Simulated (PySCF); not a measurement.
Redox energetics: buta-1,3-dien-1-one

System: buta-1,3-dien-1-one, `C=CC=C=O` (C4H4O). Non-hydrogen atoms are numbered in `[CH2:1]=[CH:2][CH:3]=[C:4]=[O:5]`.

Computed at ωB97X-D3(BJ)/ma-def2-TZVP // PBE0-D3(BJ)/ma-def2-SVP with PySCF (density fitting, grid level 2). The prefix ma- adds one diffuse s and one diffuse p function on all atoms but H. Zero-point and thermal terms (298.15 K, 1 bar) come from unscaled PBE0-D3(BJ)/ma-def2-SVP harmonic frequencies, with soft modes damped to free rotors in the entropy.

Frontier levels of the parent: HOMO -8.55 eV, LUMO 0.95 eV.

Oxidation to the radical cation:
* Vertical ionisation energy (electronic): 8.51 eV
* Adiabatic ionisation energy (with zero-point energy): 8.29 eV
* Adiabatic, electronic part: 8.29 eV
* Vertical gap at the product's structure: 8.03 eV
* Inner reorganisation energy (four-point): 484 meV
* Relaxation of product / of parent: 224 / 260 meV
* ⟨S²⟩ of the product: 0.781
* Largest spin populations: C1 0.57, C3 0.31, O5 0.15
* Largest changes of atomic charge: C1 0.22, O5 0.21, C3 0.16, C4 0.13
* Distances that move most (Å): C2–C3 1.455 → 1.400; C3–C4 1.325 → 1.375; C1–C2 1.341 → 1.387; C4–O5 1.160 → 1.129
* Potential in dichloromethane: 6.06 V absolute, 1.36 V against Fc+/Fc computed at 4.70 V (solvation -12 → -225 kJ/mol)

Reduction to the radical anion:
* Vertical electron affinity (electronic): -0.79 eV
* Adiabatic electron affinity (with zero-point energy): 0.37 eV
* Adiabatic, electronic part: 0.30 eV
* Vertical gap at the product's structure: 1.76 eV
* ⟨S²⟩ of the product: 0.755
* Largest spin populations: C4 0.64, O5 0.31
* Largest changes of atomic charge: C4 -0.38, O5 -0.24, C1 -0.16, H (on C3) -0.10
* Distances that move most (Å): C3–C4 1.325 → 1.388; C4–O5 1.160 → 1.221; C2–C3 1.455 → 1.425; C1–C2 1.341 → 1.365
* Potential in dichloromethane: 2.39 V absolute, -2.31 V against Fc+/Fc computed at 4.70 V (solvation -12 → -206 kJ/mol)

Solvents are IEF-PCM continua (electrostatics only, gas-phase structures); absolute potentials refer to an electron at rest in vacuum. Fc+/Fc in dichloromethane, 4.70 V, is ωB97X-D3(BJ)/ma-def2-TZVP on PBE0-D3(BJ)/def2-SVP structures with GFN2-xTB thermal terms. Benchmark calculations put it near 5.0 V in acetonitrile and DMSO, so it is about 0.3 V low, and the value against it can read up to that much too high.

Measured values (NIST Chemistry WebBook, evaluated or the median of agreeing entries): vertical ionisation energy 8.40 eV (computed 8.51, difference 0.11).

Caveats: a negative vertical affinity means that the electron isn't bound at that structure, so the value and what is derived from it hang on the basis.

Structures, frequencies and single points took 23 min of wall time on 1 thread of Arm Neoverse N1 (shared host), launched as `OMP_NUM_THREADS=1 python redox_run.py task.json out`.
